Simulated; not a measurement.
Born–Oppenheimer molecular dynamics of BH$_{2}$O$_{2}$ (5 atoms, charge 1, multiplicity 1). It starts from a relaxed structure.

Theory: RKS PBE/def2-SVP.

```
ensemble        : NVT, Langevin thermostat
time step       : 0.25 fs
steps asked     : 400
set temperature : 300 K
friction        : 0.005 /fs
seed            : 853191
```

Frames 5 fs apart, positions in Å, forces in eV/Å.

Velocities at 20.0 fs (Å/ps):

```
O 3.23 1.67 0.82
B -2.70 2.94 -0.54
O 0.68 -3.67 -3.53
H -3.04 9.25 -7.77
H -7.96 -2.18 5.31
```

```xyz
5
Properties=species:S:1:pos:R:3:forces:R:3 time_fs=20.0 energy_less_start_eV=0.102 T=86
O -0.836 0.078 -0.956 -1.05 -1.04 -2.01
B -0.025 -0.015 -0.012 0.87 0.68 1.77
O 0.577 0.173 1.094 -1.58 -0.74 -0.87
H -1.106 -0.579 -1.665 0.18 0.72 0.64
H 1.458 0.413 1.347 1.58 0.38 0.47
5
Properties=species:S:1:pos:R:3:forces:R:3 time_fs=25.0 energy_less_start_eV=0.077 T=164
O -0.825 0.082 -0.965 -0.30 0.42 -0.19
B -0.033 0.004 -0.002 -0.12 0.29 -0.11
O 0.578 0.152 1.072 1.95 0.30 1.56
H -1.127 -0.473 -1.683 -0.38 -0.63 -0.85
H 1.492 0.424 1.398 -1.16 -0.39 -0.42
5
Properties=species:S:1:pos:R:3:forces:R:3 time_fs=30.0 energy_less_start_eV=0.065 T=164
O -0.820 0.085 -0.981 -0.29 -0.48 -0.68
B -0.036 0.033 0.008 -1.16 0.07 -1.70
O 0.594 0.135 1.067 0.06 -0.29 1.11
H -1.187 -0.398 -1.774 0.44 0.39 0.82
H 1.425 0.429 1.435 0.96 0.30 0.45
5
Properties=species:S:1:pos:R:3:forces:R:3 time_fs=35.0 energy_less_start_eV=0.048 T=165
O -0.814 0.090 -0.999 -0.10 0.15 0.02
B -0.054 0.053 -0.009 1.00 0.31 1.38
O 0.611 0.122 1.083 -0.30 -0.05 -0.71
H -1.223 -0.298 -1.786 -0.12 -0.22 -0.30
H 1.434 0.452 1.521 -0.47 -0.19 -0.40
5
Properties=species:S:1:pos:R:3:forces:R:3 time_fs=40.0 energy_less_start_eV=0.076 T=112
O -0.813 0.096 -1.016 0.31 -0.02 0.50
B -0.059 0.077 -0.004 0.79 0.23 1.07
O 0.625 0.111 1.093 -1.28 -0.25 -1.63
H -1.278 -0.222 -1.817 0.16 -0.01 0.21
H 1.422 0.464 1.534 0.03 0.05 -0.15
5
Properties=species:S:1:pos:R:3:forces:R:3 time_fs=45.0 energy_less_start_eV=0.096 T=81
O -0.813 0.101 -1.024 1.36 0.08 2.01
B -0.056 0.096 0.019 -1.18 0.01 -1.87
O 0.627 0.094 1.086 -0.24 -0.03 -0.26
H -1.305 -0.137 -1.837 0.19 -0.04 0.25
H 1.435 0.460 1.506 -0.12 -0.03 -0.13
5
Properties=species:S:1:pos:R:3:forces:R:3 time_fs=50.0 energy_less_start_eV=0.042 T=146
O -0.797 0.104 -1.010 0.38 0.13 0.74
B -0.074 0.112 0.013 0.19 0.00 -0.10
O 0.621 0.085 1.077 -0.24 0.01 -0.23
H -1.297 -0.070 -1.817 -0.19 -0.10 -0.30
H 1.449 0.463 1.443 -0.14 -0.03 -0.11
5
Properties=species:S:1:pos:R:3:forces:R:3 time_fs=55.0 energy_less_start_eV=0.070 T=85
O -0.784 0.102 -0.989 -1.56 -0.07 -2.13
B -0.084 0.124 0.010 1.23 0.02 1.34
O 0.609 0.081 1.065 -0.21 -0.15 0.22
H -1.287 -0.002 -1.827 0.25 0.05 0.46
H 1.444 0.459 1.385 0.29 0.15 0.11
5
Properties=species:S:1:pos:R:3:forces:R:3 time_fs=60.0 energy_less_start_eV=0.102 T=54
O -0.788 0.097 -0.988 0.22 0.05 0.58
B -0.074 0.127 0.032 -1.39 -0.01 -2.38
O 0.601 0.077 1.061 2.09 0.26 2.43
H -1.264 0.073 -1.819 -0.36 -0.02 -0.60
H 1.473 0.464 1.332 -0.56 -0.28 -0.04
5
Properties=species:S:1:pos:R:3:forces:R:3 time_fs=65.0 energy_less_start_eV=0.062 T=148
O -0.801 0.099 -0.982 -0.82 0.03 -1.19
B -0.078 0.126 0.020 0.66 -0.01 0.57
O 0.613 0.073 1.085 -1.05 -0.35 -0.29
H -1.220 0.160 -1.873 0.25 -0.04 0.59
H 1.477 0.416 1.317 0.96 0.37 0.32
5
Properties=species:S:1:pos:R:3:forces:R:3 time_fs=70.0 energy_less_start_eV=0.074 T=168
O -0.824 0.102 -0.979 0.05 -0.07 0.43
B -0.075 0.128 0.020 0.95 -0.04 1.04
O 0.616 0.064 1.110 0.21 0.40 -0.82
H -1.129 0.242 -1.885 -0.15 0.06 -0.36
H 1.542 0.384 1.340 -1.07 -0.35 -0.28
5
Properties=species:S:1:pos:R:3:forces:R:3 time_fs=75.0 energy_less_start_eV=0.096 T=157
O -0.853 0.106 -0.969 1.16 0.00 1.58
B -0.058 0.125 0.045 -1.07 0.00 -1.57
O 0.612 0.058 1.127 -1.39 -0.30 -0.72
H -1.044 0.322 -1.908 0.13 -0.03 0.31
H 1.503 0.335 1.334 1.17 0.33 0.40
```

Of the whole run (100 fs, mean temperature of the second half 182 K): The mean temperature of the second half is 39 % below the set value. A run of 0.1 ps of so small a system gives no equilibrium averages. Limits of this set-up: the dipole of an ion depends on the origin.

Run time: 4.6 min on 1 thread of Arm Neoverse V1 (shared host), peak memory 0.087 GiB.
